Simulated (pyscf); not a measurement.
Thermochemistry of product channels of HO–AsH₂ (SMILES O[AsH2]) + SiH₂ (SMILES [SiH2]) [singlet] on the singlet surface, in kcal/mol, from CCSD(T)/def2-TZVPP + ΔMP2(QZVPP) energies (ideal gas, 1 atm, RRHO with modes under 100 cm⁻¹ raised to 100, one conformer, R ln 2 for chiral ones without a mode under 150 cm⁻¹). Single points on ωB97X-D3(BJ)/def2-SVP structures (PySCF, gas phase). Correlated levels are frozen-core, on RHF or UHF. ΔMP2 is the change of the MP2 total energy from the triple- to the quadruple-zeta basis.

| products | ΔE | ΔH(298 K) | ΔG(298 K) | ΔG(600 K) |
|---|---|---|---|---|
| HO–AsH–SiH₃ (SMILES O[AsH][SiH3]) | [?] | [?] | [?] | [?] |
| HO–SiH₂–AsH₂ (SMILES O[SiH2][AsH2]) | -91.1 | -88.2 | -77.9 | -67.7 |

Q: Fill in the missing entries.

A: 
- HO–AsH–SiH₃ (SMILES O[AsH][SiH3]), ΔE: -61.0, ΔH(298 K): -58.2, ΔG(298 K): -47.8, ΔG(600 K): -37.5

These are energies of the channels, which say nothing of barriers. The CCSD(T) − MP2 part came from the unnamed code, without density fitting, on the same reference. The frozen core leaves the outer d or s,p core shells of the metals and heavy elements correlated in the MP2 and CC values, and def2-TZVPP describes them poorly, which can shift differences by a few kcal/mol. Elements up to Kr have no core potential and no relativistic terms here.
